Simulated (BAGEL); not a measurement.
**CO (carbon monoxide) at RI-MP2/ANO-RCC-MB (DKH2, density fitting with qzvpp-jkfit)**

Aim: the energy change on altering one bond length of CO (carbon monoxide) at RI-MP2/ANO-RCC-MB (DKH2, density fitting with qzvpp-jkfit), from 2 runs. 

The results are computed with BAGEL 1.2.2.

6 further runs of the same task are left out: 6 set aside as unsound or not needed.

## Step 1: The structure to begin with

CO: 2 atoms, total charge 0, spin state singlet. SMILES: `[C-]#[O+]`. The shape is that of a PBE0-D4/def2-TZVP optimisation.

Bond lengths: C1–O2 1.123 Å.

## Step 2: A single-point energy at RI-MP2/ANO-RCC-MB (DKH2, density fitting with qzvpp-jkfit)

The input, job.json:

```json
{ "bagel" : [

{
  "title" : "molecule",
  "basis" : "ano-rcc-mb.json",
  "df_basis" : "qzvpp-jkfit",
  "angstrom" : "true",
  "dkh" : "true",
  "geometry" : [
    { "atom" : "C", "xyz" : [    0.479900,   -0.155100,    0.247200 ] },
    { "atom" : "O", "xyz" : [   -0.479900,    0.155100,   -0.247200 ] }
  ]
},
{ "title" : "hf", "thresh" : 1.0e-10, "maxiter" : 50 },
{ "title" : "mp2", "ncore" : 2 }

]}
```

The basis set ANO-RCC-MB is read from a file made from the Basis Set Exchange's data (not shown).

On the command line:

```sh
$ BAGEL_NUM_THREADS=1 BAGEL job.json > job.out
```

Standard output:

```text
* using 1 threads per process

  ===============================================================
  ===============================================================

  *** Geometry ***

  { "atom" : "C", "xyz" : [      0.906880,     -0.293097,      0.467140 ] },
  { "atom" : "O", "xyz" : [     -0.906880,      0.293097,     -0.467140 ] },

  Number of auxiliary basis functions:      152

  Since a DF basis is specified, we compute 2- and 3-index integrals:
    o Being stored without compression. Storage requirement is 0.000 GB

  Number of basis functions:       10
  Number of electrons      :       14

    * METHOD: MOLECULE                             0.03

  *** RHF ***

  === Nuclear Repulsion ===
    22.6117832932

      * DIIS with orbital gradients will be used.

  === RHF iteration (ano-rcc-mb.json) ===
      0       -112.60573391          0.03974859           0.00
      1       -112.62559520          0.03125735           0.00
      2       -112.64449855          0.00119846           0.00
      3       -112.64453920          0.00012749           0.00
      4       -112.64453986          0.00002749           0.00
      5       -112.64453993          0.00000146           0.00
      6       -112.64453993          0.00000011           0.00
      7       -112.64453993          0.00000001           0.00
      8       -112.64453993          0.00000000           0.00
      9       -112.64453993          0.00000000           0.00
     10       -112.64453993          0.00000000           0.00
    * SCF iteration converged.

    * Permanent dipole moment:
           (   -0.187356,     0.060552,    -0.096509) a.u.

    * METHOD: HF                                   0.06

  *** RHF ***

  === Nuclear Repulsion ===
    22.6117832932

      * DIIS with orbital gradients will be used.

  === RHF iteration (ano-rcc-mb.json) ===
      0       -112.64453993          0.00000000           0.00
    * SCF iteration converged.

    * Permanent dipole moment:
           (   -0.187356,     0.060552,    -0.096509) a.u.

  === DF-MP2 calculation ===

    * freezing 2 orbitals
    * 3-index integral transformation done
    * assembly done

      MP2 correlation energy:   -0.1078018044      0.00

      MP2 total energy:       -112.7523417314

    * METHOD: MP2                                  0.02

  ===============================================================
```

Run time: 0.32 s. Hardware: 1 thread of Intel Xeon Platinum 8259CL at 2.50GHz (Skylake/Cascade Lake), shared host.

## Step 3: The distorted shape, same level

The input, job.json:

```json
{ "bagel": [

{
  "title": "molecule",
  "basis": "ano-rcc-mb.json",
  "df_basis": "qzvpp-jkfit",
  "angstrom": true,
  "dkh": true,
  "geometry": [
    { "atom": "C", "xyz": [    0.490061,   -0.180095,    0.313813 ] },
    { "atom": "O", "xyz": [   -0.505771,    0.121407,   -0.247818 ] }
  ]
},
{
  "title": "hf",
  "thresh": 1.0e-10,
  "maxiter": 50
},
{
  "title": "mp2",
  "ncore": 2
}

]}
```

The basis set ANO-RCC-MB is read from a file made from the Basis Set Exchange's data (not shown).

On the command line:

```sh
$ BAGEL_NUM_THREADS=1 BAGEL job.json > job.out
```

Standard output:

```text
* using 1 threads per process

  ===============================================================
  ===============================================================

  *** Geometry ***

  { "atom" : "C", "xyz" : [      0.926081,     -0.340330,      0.593021 ] },
  { "atom" : "O", "xyz" : [     -0.955769,      0.229426,     -0.468308 ] },

  Number of auxiliary basis functions:      152

  Since a DF basis is specified, we compute 2- and 3-index integrals:
    o Being stored without compression. Storage requirement is 0.000 GB

  Number of basis functions:       10
  Number of electrons      :       14

    * METHOD: MOLECULE                             0.03

  *** RHF ***

  === Nuclear Repulsion ===
    21.4825869126

      * DIIS with orbital gradients will be used.

  === RHF iteration (ano-rcc-mb.json) ===
      0       -112.60835947          0.04722528           0.00
      1       -112.62712569          0.04426709           0.00
      2       -112.66350395          0.00172084           0.00
      3       -112.66356910          0.00015408           0.00
      4       -112.66356966          0.00001175           0.00
      5       -112.66356967          0.00000223           0.00
      6       -112.66356967          0.00000028           0.00
      7       -112.66356967          0.00000001           0.00
      8       -112.66356967          0.00000000           0.00
      9       -112.66356967          0.00000000           0.00
     10       -112.66356967          0.00000000           0.00
    * SCF iteration converged.

    * Permanent dipole moment:
           (   -0.245994,     0.074478,    -0.138736) a.u.

    * METHOD: HF                                   0.05

  *** RHF ***

  === Nuclear Repulsion ===
    21.4825869126

      * DIIS with orbital gradients will be used.

  === RHF iteration (ano-rcc-mb.json) ===
      0       -112.66356967          0.00000000           0.00
    * SCF iteration converged.

    * Permanent dipole moment:
           (   -0.245994,     0.074478,    -0.138736) a.u.

  === DF-MP2 calculation ===

    * freezing 2 orbitals
    * 3-index integral transformation done
    * assembly done

      MP2 correlation energy:   -0.1181242858      0.00

      MP2 total energy:       -112.7816939602

    * METHOD: MP2                                  0.02

  ===============================================================
```

Wall time 0.32 s (1 thread of Intel Xeon Platinum 8259CL at 2.50GHz (Skylake/Cascade Lake), shared host).

## Step 4: Results

At RI-MP2/ANO-RCC-MB (DKH2, density fitting with qzvpp-jkfit), 2 core orbitals frozen:

```
                                                         quantity          value
                                        first shape: total energy  -112.75234 Eh
         first shape: correlation energy (2 core orbitals frozen)     -107.8 mEh
                                    distorted shape: total energy  -112.78169 Eh
     distorted shape: correlation energy (2 core orbitals frozen)     -118.1 mEh
energy change with the C1–O2 bond stretched from 1.123 to 1.182 Å      -0.799 eV
```

With the C1–O2 bond stretched from 1.123 to 1.182 Å the energy falls by 0.80 eV (77.1 kJ/mol). The first shape isn't relaxed at this level, so the change isn't measured from a minimum. The minimal basis adds a large error of its own.
